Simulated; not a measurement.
An input:

```yaml
crystal:
  lattice:
    - [-1.974244393, 1.9805260609, 1.5994654736]
    - [1.9805260609, -1.974244393, 1.5994654736]
    - [1.9682539214, 1.9682539214, -1.5918510367]
  atoms:
    - { symbol: Pa, position: [0.0, 0.0, 0.0] }
hamiltonian:
  xc: r2scan
  pseudopotentials:
    kind: paw
    paw:
      Pa: "pseudopotentials/Pa.paw"
basis:
  ecutwfc: 500
  fft_grid_basis: typed
kpoints:
  mp_grid: { grid: [8, 8, 7], shift: [0, 0, 0] }
magnetization:
  spin_polarized: false
scf:
  occupations: { method: fermi_dirac, width: 0.1 }
  lower_state_search: "off"
output:
  stress: true
  write_density: true
  write_potential: true
  elf: true
  volumetric_format: npy
```

Terminal output

```
band count auto-derived: 16, from the close of a first SCF at 11 (N_el = 13.0; filled up to band 7; 11 by the electrons, moments and atoms)
Engine: dft, x86_64-unknown-linux-gnu
Pseudopotentials: kind: paw
Pseudopotential: Pa, paw, valence charge 13, recommended cutoff 500 eV (meta_gga) 
Functional definition: r2SCAN
  parameter k0 = 0.174
  parameter k1 = 0.065
  parameter a1 = 4.9479
  exchange = r2scan_x(k0 = k0, k1 = k1, a1 = a1)
  correlation = r2scan_c
Crystal: 1 atoms, lattice volume = 24.940 Å³
Basis set: ecut = 500 eV, 637 PW (Γ), exchange–correlation on 96×96×96 points (64 copies of the dense FFT grid, shifted against one another)
Bands: 11, of which v1, the nominal top of the filled ones, is band 7 counted from 1 (6 counted from 0)
Symmetry: 4 space group operations
Space group: C2/m (ITA 12), of the structure as read, at distance tolerance 2.9e-5 Å
k-points: 129 of 448
Non-local potential: Pa, projectors of the file, l = 0: 3, l = 1: 2, l = 2: 2, l = 3: 3
PAW form: soft (Blöchl's): semilocal exchange-correlation on the pseudo side does not see the compensation charge
PAW frozen core: Pa, regenerated for the run's functional (the file was generated under x = pbe(κ = 0.804, μ = 0.2195149727645171), c = pbe(β = 0.06672455060314922))
PAW one-centre angular grid: Pa, 2702 points (default); XC on 160 Gauss nodes
Initial density: superposition of atomic densities (chi_scale 0.1, normalization cell)
Initial wavefunctions: pseudopotential atomic-orbital guess
Functional: x = r2scan, c = r2scan; τ floored in thin density (d = 2e-4 eV/Å³)
SCF iter   1: F=-13656.645964 eV  HF=-13658.156490 eV  |F-HF|=1.51e0  |Δ(HF+E_count)|=         —  Δρ=8.54e-2  dr2=2.16e0  dr2_τ=2.01e-2  ethr=3.10e-3  ⟨swp⟩=5.0  Hψ=7301  notcnv=0
SCF iter   2: F=-13657.401020 eV  HF=-13657.637238 eV  |F-HF|=2.36e-1  |Δ(HF+E_count)|=   5.19e-1  Δρ=3.51e-2  dr2=3.69e-1  dr2_τ=2.32e-2  ethr=3.10e-3  ⟨swp⟩=2.1  Hψ=3662  notcnv=0
SCF iter   3: F=-13657.580319 eV  HF=-13657.580058 eV  |F-HF|=2.61e-4  |Δ(HF+E_count)|=   5.72e-2  Δρ=1.20e-2  dr2=3.07e-2  dr2_τ=5.24e-4  ethr=2.84e-3  ⟨swp⟩=4.2  Hψ=3235  notcnv=0
SCF iter   4: F=-13657.590418 eV  HF=-13657.590049 eV  |F-HF|=3.68e-4  |Δ(HF+E_count)|=   9.99e-3  Δρ=1.72e-3  dr2=4.08e-4  dr2_τ=6.02e-5  ethr=2.36e-4  ⟨swp⟩=2.3  Hψ=3043  notcnv=0
SCF iter   5: F=-13657.590667 eV  HF=-13657.590631 eV  |F-HF|=3.62e-5  |Δ(HF+E_count)|=   5.81e-4  Δρ=7.99e-4  dr2=8.50e-5  dr2_τ=2.59e-6  ethr=3.14e-6  ⟨swp⟩=2.0  Hψ=2329  notcnv=0
SCF iter   6: F=-13657.590715 eV  HF=-13657.590716 eV  |F-HF|=4.98e-7  |Δ(HF+E_count)|=   8.50e-5  Δρ=2.45e-4  dr2=1.12e-5  dr2_τ=5.50e-7  ethr=6.54e-7  ⟨swp⟩=2.1  Hψ=2212  notcnv=0
SCF iter   7: F=-13657.590719 eV  HF=-13657.590720 eV  |F-HF|=6.36e-7  |Δ(HF+E_count)|=   4.15e-6  Δρ=5.31e-5  dr2=9.08e-7  dr2_τ=4.79e-8  ethr=8.59e-8  ⟨swp⟩=2.3  Hψ=2250  notcnv=0
SCF iter   8: F=-13657.590720 eV  HF=-13657.590720 eV  |F-HF|=5.51e-10  |Δ(HF+E_count)|=   2.00e-7  Δρ=6.66e-6  dr2=6.54e-9  dr2_τ=4.95e-10  ethr=7.69e-10  ⟨swp⟩=7.3  Hψ=7968  notcnv=0
SCF 1, on 11 bands, converged in 8 iterations: F = -13657.590720 eV; the run's SCF on all bands comes behind
The result of the SCF on 11 bands, without forces or a stress, told ahead of the SCF on all bands, whose result is the run's:
SCF converged after 8 iterations
Free energy (F): -13657.590720 eV
Harris-Foulkes:  -13657.590720 eV  (|F-HF|=5.51e-10)
Internal energy: -13657.510384 eV  (E = F + TS)
E sigma→0 (E₀):  -13657.550552 eV
Entropy (-TS):   -0.080335 eV (-80.335 meV/atom)
Fermi energy:    20.243466 eV
--- Per-component energies (eV) ---
  E_band       = 55.624266
  E_kinetic    = 251.659236
  E_local      = -281.612813  (includes V_loc(G=0)·N_el)
  E_nonlocal   = 186.142070
  E_hartree    = 91.724934
  E_xc         = -221.425719
  E_vxc        = -197.140033  (∫ρ·V_xc dr)
  E_paw        = -12483.559400  (= ΣΔE_a)
  E_vpaw       = -97.450500  (= ΣTr[D̂ρ^β])
  E_aug_tail   = 0.000002  (compensation charges beyond the density's cutoff)
  E_vtau       = 10.577172  (kinetic-family band-sum trace: ∫τ·v_τ [+ j·A + Jᵃ·Aᵃ] dr)
  E_ewald      = -1200.635639
  E_core_change = 0.196945  (= ΣΔE_core)
  E_smearing   = -0.080335  (= −TS)
  E_closure    = -0.000000  (closes the sum)
  Σ components = -13657.590720   (vs F -13657.590720, Δ=0.00e0)
--- Band table (eV; the first three rows and the last of 129) ---
  k-point 0: bands = ["-22.9800", "2.8108", "2.8416", "3.3768", "15.4017", "19.7467", "19.7645", "19.9072", "21.0028", "22.2248", "22.2438"]
  k-point 1: bands = ["-22.8972", "1.9029", "2.8619", "3.2119", "16.4124", "19.4082", "19.7261", "20.6431", "21.0786", "22.2140", "22.2431"]
  k-point 2: bands = ["-22.7050", "0.2015", "2.8597", "2.9776", "17.1522", "19.6549", "20.0491", "21.3021", "21.3742", "21.8427", "22.3183"]
  k-point 128: bands = ["-22.1557", "-0.1559", "-0.0067", "1.7351", "16.0236", "16.6689", "20.9848", "21.3858", "21.4807", "21.9238", "22.5403"]
Bands: 16, of which v1, the nominal top of the filled ones, is band 7 counted from 1 (6 counted from 0)
Initial density: handed on by an earlier stage of this run
iter 1 solved again at ethr=1.11e-8 eV; its pass at ethr=3.10e-3 eV (dr2=1.45e-6 eV) is discarded
SCF iter   1: F=-13657.590720 eV  HF=-13657.590720 eV  |F-HF|=7.86e-10  |Δ(HF+E_count)|=         —  Δρ=6.88e-6  dr2=6.94e-9  dr2_τ=4.99e-10  ethr=1.11e-8  ⟨swp⟩=3.4  Hψ=17258  notcnv=0
SCF iter   2: F=-13657.590720 eV  HF=-13657.590720 eV  |F-HF|=9.28e-11  |Δ(HF+E_count)|=   3.19e-9  Δρ=2.64e-6  dr2=1.10e-9  dr2_τ=2.55e-10  ethr=5.34e-11  ⟨swp⟩=9.8  Hψ=11036  notcnv=0
SCF 2 converged in 2 iterations: F = -13657.590720 eV  dr2 = 1.10e-9
SCF converged after 10 iterations (8 of them on 11 bands)
Free energy (F): -13657.590720 eV
Harris-Foulkes:  -13657.590720 eV  (|F-HF|=9.28e-11)
Internal energy: -13657.510385 eV  (E = F + TS)
E sigma→0 (E₀):  -13657.550553 eV
Entropy (-TS):   -0.080334 eV (-80.334 meV/atom)
Fermi energy:    20.243495 eV
--- Per-component energies (eV) ---
  E_band       = 55.624581
  E_kinetic    = 251.658940
  E_local      = -281.611160  (includes V_loc(G=0)·N_el)
  E_nonlocal   = 186.140985
  E_hartree    = 91.724173
  E_xc         = -221.425757
  E_vxc        = -197.140115  (∫ρ·V_xc dr)
  E_paw        = -12483.558874  (= ΣΔE_a)
  E_vpaw       = -97.450063  (= ΣTr[D̂ρ^β])
  E_aug_tail   = 0.000002  (compensation charges beyond the density's cutoff)
  E_vtau       = 10.577179  (kinetic-family band-sum trace: ∫τ·v_τ [+ j·A + Jᵃ·Aᵃ] dr)
  E_ewald      = -1200.635639
  E_core_change = 0.196945  (= ΣΔE_core)
  E_smearing   = -0.080334  (= −TS)
  E_closure    = 0.000000  (closes the sum)
  Σ components = -13657.590720   (vs F -13657.590720, Δ=0.00e0)
--- Stress (GPa, compression-positive) ---
       -2.185522      -0.580563       0.734478
       -0.580563      -2.185522       0.734478
        0.734479       0.734479      -2.073266
  P = ⅓ Tr σ = -2.1481 GPa (-21.481 kbar)
--- Band table (eV; the first three rows and the last of 129) ---
  k-point 0: bands = ["-22.9799", "2.8109", "2.8416", "3.3769", "15.4017", "19.7467", "19.7646", "19.9072", "21.0028", "22.2248", "22.2438", "22.8562", "23.3424", "23.3700", "23.7316", "23.7806"]
  k-point 1: bands = ["-22.8972", "1.9029", "2.8620", "3.2119", "16.4124", "19.4083", "19.7262", "20.6431", "21.0787", "22.2140", "22.2432", "22.3787", "23.0232", "23.3526", "23.5350", "25.6131"]
  k-point 2: bands = ["-22.7050", "0.2015", "2.8597", "2.9776", "17.1522", "19.6549", "20.0491", "21.3021", "21.3743", "21.8427", "22.3184", "22.9661", "23.1101", "23.3482", "23.5586", "26.8344"]
  k-point 128: bands = ["-22.1556", "-0.1558", "-0.0067", "1.7351", "16.0235", "16.6689", "20.9848", "21.3859", "21.4807", "21.9239", "22.5403", "22.5558", "22.7936", "29.8479", "30.0236", "30.5883"]
```

Command:

```sh
dft run input.yaml --threads 2 --pin off --max-ram 5120MiB --backend cpu --events-out ev --progress --plain --runs-dir out
```

On 2 threads of Intel(R) Xeon(R) Platinum 8488C (Sapphire Rapids) (shared host) this took about 4.5 s of wall time and 8.3 s of CPU time, with 0.51 GiB at the peak.
